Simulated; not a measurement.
Si2N2O in space group Cmc2_1 (No. 36; Si on 8b, N on 8b, O on 4a), PBEsol in a plane-wave PAW code, all energies at zero smearing, with the estimated change up to a 700 eV cutoff added, with one set of potentials and settings (totals compare only within such a set). Cell of 10 atoms (4 Si, 4 N, 2 O): -5133.787 eV.

| element | reference phase | E (eV/atom) |
|---|---|---|
| Si | Fd-3m, 2 atoms in the cell | -621.4938 |
| N | Pa-3, 8 atoms in the cell | -378.4910 |
| O | C2/m, 4 atoms in the cell, spin-polarised | -558.3609 |

Formation energy per atom, worked out: (-5133.787 − 4×(-621.4938) − 4×(-378.4910) − 2×(-558.3609))/10 = -1.713 eV/atom (-165 kJ per mol of atoms), at 0 K, without zero-point energy or fitted corrections.

Measured, for comparison: ΔH_f (eV/atom) -1.96 [room temperature; 298 K; as given in McBride, Gordon, Reno, NASA TM-4513 (1993)] against -1.71. The calculation is for a static lattice.

The first step of the workflow began from a Materials Project structure, measured or hypothetical; the Crystallography Open Database files this formula in space group No. 36, but the cells were not matched. Whether it is the stable phase at ambient conditions was not checked. The cell was relaxed with PBEsol under the symmetry of its start; its stability against distortions is not shown here. The references are the lowest solids computed at this level, not always the standard phases (solids in place of the gases).

Potentials: the earlier of the program's two PAW sets. The files were generated under PBE; for other functionals the program regenerates the frozen cores, and for LDA and PBEsol the local potential too.
